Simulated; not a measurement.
Relaxed structures of C3H5N, closed shell (PBE0-D4/def2-TZVP; forces vanish, vibrations not checked; lower isomers may exist, and structures with a doubtful reference or unclear bonds are left out; Å). Computed with an electronic-structure code (basis: def2-TZVPP); correlated methods freeze the cores.

Problem. Rank them by CCSD(T) energy, lowest first, and give each one's height above the lowest. Links in brackets join atoms within 1.22 times the sum of their covalent radii (1.1 for two metals). (To be estimated.)
A.
C₃H₅N (CC#CN)
```
9
angstrom
C -0.0201 -0.2687 0.1649
C -0.1305 0.8101 -0.3558
N -0.3148 2.0316 -0.9014
C 0.1150 -1.5711 0.7923
H -0.5049 2.0219 -1.8928
H 0.4016 2.7044 -0.6711
H 1.0602 -1.6454 1.3369
H 0.1093 -2.3676 0.0433
H -0.6949 -1.7715 1.4996
```
B.
C₃H₅N (C=C=NC)
```
9
angstrom
C -0.2198 1.7836 -0.8343
C 0.2245 0.5994 -0.5004
N 0.6982 -0.4847 -0.2428
C 0.1234 -1.4189 0.7015
H -0.9085 1.8956 -1.6606
H 0.1005 2.6605 -0.2882
H 0.8636 -1.6352 1.4739
H -0.0893 -2.3549 0.1819
H -0.7926 -1.0453 1.1690
```
C.
C₃H₅N ([CH2][C][C][NH3])
```
9
angstrom
C -0.2415 1.7463 -0.7970
C 0.2886 0.5714 -0.5312
N 0.1244 -1.3886 0.6835
C 0.8850 -0.5601 -0.3384
H -0.9593 1.8744 -1.6012
H 0.0430 2.6342 -0.2412
H 0.7471 -1.6075 1.4585
H -0.1358 -2.2764 0.2589
H -0.7240 -0.9435 1.0598
```

Solution. By the calculation: B (0.0 kJ/mol), A (26.4 kJ/mol), C (245.3 kJ/mol). Heights count from the lowest.

The T1 diagnostic stays at or below 0.015.

For scale, one of the runs: CCSD(T)/def2-TZVPP, 194 basis functions, launched by `dft run in.yaml --threads 2 --pin off --events-out ev --progress --plain --max-ram 4352MiB`. The run took 62 s on 2 CPU threads of an Arm Neoverse V1 (shared host), with 2.3 GiB of host memory at its peak.
